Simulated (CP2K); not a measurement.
**C2H6O2S (SMILES CC[SH](=O)=O): PM6**

Aim: the vertical singlet–triplet gap of C2H6O2S at PM6, from 2 runs. Input form: an ASE script.

Program for the calculation: CP2K 2026.2.

3 further runs of the same task are left out: 3 set aside as unsound or not needed.

### 1 Starting point

C2H6O2S has 11 atoms, charge 0, and is taken as a singlet. As SMILES, `CC[SH](=O)=O`. The coordinates come from a GFN2-xTB relaxation. This is one conformer, not always the lowest.

Bond lengths: C1–C2 1.508 Å, C2–S3 1.807 Å, S3–O4 1.431 Å, S3–O5 1.432 Å, C1–H6 1.087 Å, C1–H7 1.088 Å, C1–H8 1.087 Å, C2–H9 1.086 Å, C2–H10 1.087 Å, S3–H11 1.408 Å. Some angles: C1–C2–S3 106.5°, C2–S3–O4 110.3°, C2–S3–O5 111.3°, O4–S3–O5 119.2°, C1–C2–H9 113.6°, C1–C2–H10 112.7°, S3–C2–H9 106.6°, S3–C2–H10 106.8°, C2–C1–H6 111.5°, C2–C1–H7 110.2°.

### 2 Energy and forces at PM6

molecule.xyz

```xyz
11

C     -0.519490    -0.513560     1.097320
C      0.328580     0.540640     0.431800
S      0.258210     0.210080    -1.343730
O     -1.099120     0.215000    -1.796700
O      1.235660     0.977070    -2.054860
H     -0.557100    -0.372670     2.174830
H     -0.116940    -1.503660     0.891970
H     -1.530450    -0.464810     0.699990
H      1.376420     0.498570     0.714050
H     -0.057990     1.545300     0.580490
H      0.682230    -1.131950    -1.395160
```

job.py

```python
import numpy as np
from ase.io import read
from ase.calculators.cp2k import CP2K

atoms = read("molecule.xyz")
atoms.set_cell([14.9, 15.0, 16.2])
atoms.center()
template = """
&FORCE_EVAL
  METHOD Quickstep
  &DFT
    CHARGE 0
    MULTIPLICITY 1
    &QS
      METHOD PM6
      EPS_DEFAULT 1.0E-10
      &SE
        &COULOMB
          CUTOFF [angstrom] 50
          RC_RANGE [angstrom] 0
        &END COULOMB
        &EXCHANGE
          CUTOFF [angstrom] 50
          RC_RANGE [angstrom] 0
        &END EXCHANGE
      &END SE
    &END QS
    &POISSON
      PERIODIC NONE
      POISSON_SOLVER ANALYTIC
    &END POISSON
    &SCF
      SCF_GUESS ATOMIC
      EPS_SCF 1.0E-07
      MAX_SCF 80
      ADDED_MOS 2
      &DIAGONALIZATION
        ALGORITHM STANDARD
      &END DIAGONALIZATION
      &MIXING
        METHOD DIRECT_P_MIXING
        ALPHA 0.4
      &END MIXING
    &END SCF
    &PRINT
      &MOMENTS
        PERIODIC F
        REFERENCE COM
        MAX_MOMENT 1
      &END MOMENTS
      &MO ON
        ENERGIES T
        OCCUPATION_NUMBERS T
        NDIGITS 6
        &EACH
          QS_SCF 0
        &END EACH
        ADD_LAST NUMERIC
      &END MO
      &HIRSHFELD OFF
      &END HIRSHFELD
    &END PRINT
  &END DFT
  &SUBSYS
  &END SUBSYS
&END FORCE_EVAL
"""
calculator = CP2K(command="cp2k.psmp -s", label="qs", inp=template, basis_set=None, basis_set_file=None, potential_file=None, pseudo_potential=None, xc=None, cutoff=None, max_scf=None, charge=None, uks=False,
            force_eval_method=None, print_level="LOW", poisson_solver=None, stress_tensor=False)
atoms.calc = calculator
e = atoms.get_potential_energy()
f = atoms.get_forces()
print(f"energy = {e:.6f} eV")
print("forces (eV/angstrom):")
for s, v in zip(atoms.get_chemical_symbols(), f):
    print(f"{s:2s} {v[0]:10.5f} {v[1]:10.5f} {v[2]:10.5f}")
```

The run is started by

```sh
$ OMP_NUM_THREADS=1 python job.py
```

Output:

```text
energy = -1083.792543 eV
forces (eV/angstrom):
C     0.33709    0.14699   -0.14525
C    -0.01144   -0.15767   -1.68593
S     1.09799   -3.64812    0.22845
O    -1.00049    0.17072   -0.07331
O     0.67663    0.66864   -0.07958
H    -0.07129   -0.01231    0.29081
H    -0.02620   -0.39909    0.19551
H    -0.55805   -0.10980    0.08298
H     0.36121    0.20917    0.55042
H    -0.02340    0.48954    0.51222
H    -0.78206    2.64193    0.12369
```

qs.out (excerpt; [...] marks lines left out):

```text
CP2K| version string:                                       CP2K version 2026.2
[...]
 GLOBAL| Method name                                                        CP2K
[...]
 GLOBAL| Run type                                                   ENERGY_FORCE
[...]
 *** WARNING in qs_kind_types.F:2264 :: Information provided in the input ***
 *** file regarding BASIS for KIND <C> will be ignored!                   ***
 *** WARNING in qs_kind_types.F:2264 :: Information provided in the input ***
 *** file regarding BASIS for KIND <S> will be ignored!                   ***
 *** WARNING in qs_kind_types.F:2264 :: Information provided in the input ***
 *** file regarding BASIS for KIND <O> will be ignored!                   ***
 *** WARNING in qs_kind_types.F:2264 :: Information provided in the input ***
 *** file regarding BASIS for KIND <H> will be ignored!                   ***
[...]
  *** SCF run converged in    25 steps ***
[...]
 SE_DIPOLE| Moment [Debye]         -1.17963258       2.75600655      -4.34633301
 SE_DIPOLE| Derivative [a.u.]       0.00000000       0.00000000       0.00000000
 ENERGY| Total FORCE_EVAL ( QS ) energy [hartree]            -39.828644837882791
[...]
```

Wall time 0.76 s (1 thread of Arm Neoverse V2, shared host).

### 3 The triplet, same level

molecule.xyz is that of step 2.

run.py

```python
import numpy as np
from ase.io import read
from ase.calculators.cp2k import CP2K

atoms = read("molecule.xyz")
atoms.set_cell([14.9, 15.0, 16.2])
atoms.center()
cp2k_input = """
&FORCE_EVAL
  METHOD QUICKSTEP
  &DFT
    MULTIPLICITY 3
    UKS T
    # Quickstep
    &QS
      METHOD PM6
      EPS_DEFAULT 1.0E-10
      &SE
        &COULOMB
          CUTOFF [angstrom] 50
          RC_RANGE [angstrom] 0
        &END COULOMB
        &EXCHANGE
          CUTOFF [angstrom] 50
          RC_RANGE [angstrom] 0
        &END EXCHANGE
      &END SE
    &END QS
    # cluster boundary conditions
    &POISSON
      PERIODIC NONE
      POISSON_SOLVER ANALYTIC
    &END POISSON
    &SCF
      SCF_GUESS ATOMIC
      EPS_SCF 1.0E-07
      MAX_SCF 50
      &OT
        MINIMIZER DIIS
        PRECONDITIONER FULL_ALL
      &END OT
      &OUTER_SCF
        EPS_SCF 1.0E-07
        MAX_SCF 10
      &END OUTER_SCF
    &END SCF
    # extra output
    &PRINT
      &MOMENTS
        PERIODIC F
        REFERENCE COM
        MAX_MOMENT 1
      &END MOMENTS
      &MO_CUBES
        NLUMO 1
        NHOMO -1
        WRITE_CUBE F
      &END MO_CUBES
      &HIRSHFELD OFF
      &END HIRSHFELD
    &END PRINT
  &END DFT
  # structure
  &SUBSYS
  &END SUBSYS
&END FORCE_EVAL
"""
cp2k = CP2K(command="cp2k.psmp -s", label="gas", inp=cp2k_input, basis_set=None, basis_set_file=None, potential_file=None, pseudo_potential=None, xc=None, cutoff=None, max_scf=None, charge=None, uks=False,
            force_eval_method=None, print_level="LOW", poisson_solver=None, stress_tensor=False)
atoms.calc = cp2k
e = atoms.get_potential_energy()
f = atoms.get_forces()
print(f"energy = {e:.6f} eV")
print("forces (eV/angstrom):")
for s, v in zip(atoms.get_chemical_symbols(), f):
    print(f"{s:2s} {v[0]:10.5f} {v[1]:10.5f} {v[2]:10.5f}")
```

The run is started by

```sh
$ OMP_NUM_THREADS=1 python run.py
```

Output:

```text
energy = -1079.816404 eV
forces (eV/angstrom):
C     0.39862    0.15435   -0.25046
C     0.24330   -0.11373    2.15237
S    -1.98839   -1.65137   -0.77869
O    -2.02064   -0.63996   -0.25460
O     3.71640    1.88418   -1.88266
H    -0.06783    0.02313    0.28828
H    -0.05472   -0.38709    0.20222
H    -0.55257   -0.11836    0.06112
H     0.35874    0.12962    0.32966
H    -0.08782    0.43098    0.13875
H     0.05491    0.28824   -0.00598
```

gas.out (excerpt; [...] marks lines left out):

```text
CP2K| version string:                                       CP2K version 2026.2
[...]
 GLOBAL| Method name                                                        CP2K
[...]
 GLOBAL| Run type                                                   ENERGY_FORCE
[...]
 *** WARNING in qs_kind_types.F:2264 :: Information provided in the input ***
 *** file regarding BASIS for KIND <C> will be ignored!                   ***
 *** WARNING in qs_kind_types.F:2264 :: Information provided in the input ***
 *** file regarding BASIS for KIND <S> will be ignored!                   ***
 *** WARNING in qs_kind_types.F:2264 :: Information provided in the input ***
 *** file regarding BASIS for KIND <O> will be ignored!                   ***
 *** WARNING in qs_kind_types.F:2264 :: Information provided in the input ***
 *** file regarding BASIS for KIND <H> will be ignored!                   ***
[...]
  *** SCF run converged in    47 steps ***
[...]
 SE_DIPOLE| Moment [Debye]         -2.37201521       2.25970777      -3.44833294
 SE_DIPOLE| Derivative [a.u.]       0.00000000       0.00000000       0.00000000
 *** WARNING in qs_scf_post_se.F:140 :: Printing of MO cube files not ***
 *** implemented for Semi-Empirical method.                           ***
 ENERGY| Total FORCE_EVAL ( QS ) energy [hartree]            -39.682524400203491
[...]
```

It took 1.9 s on 1 thread of Arm Neoverse V2, shared host.

### 4 Summary of results

At PM6:

```
                                        quantity           value
                           singlet: total energy    -39.82864 Eh
                          singlet: dipole moment          5.28 D
                            singlet: HOMO energy       -10.77 eV
                            singlet: LUMO energy         0.62 eV
                          singlet: HOMO–LUMO gap        11.39 eV
                      singlet: heat of formation  -80.4 kcal/mol
                           triplet: total energy    -39.68252 Eh
                          triplet: dipole moment          4.76 D
                      triplet: heat of formation   11.3 kcal/mol
vertical energy of the triplet above the singlet        3.976 eV
```

In words: At this shape the triplet lies 3.98 eV (384 kJ/mol) above the singlet.
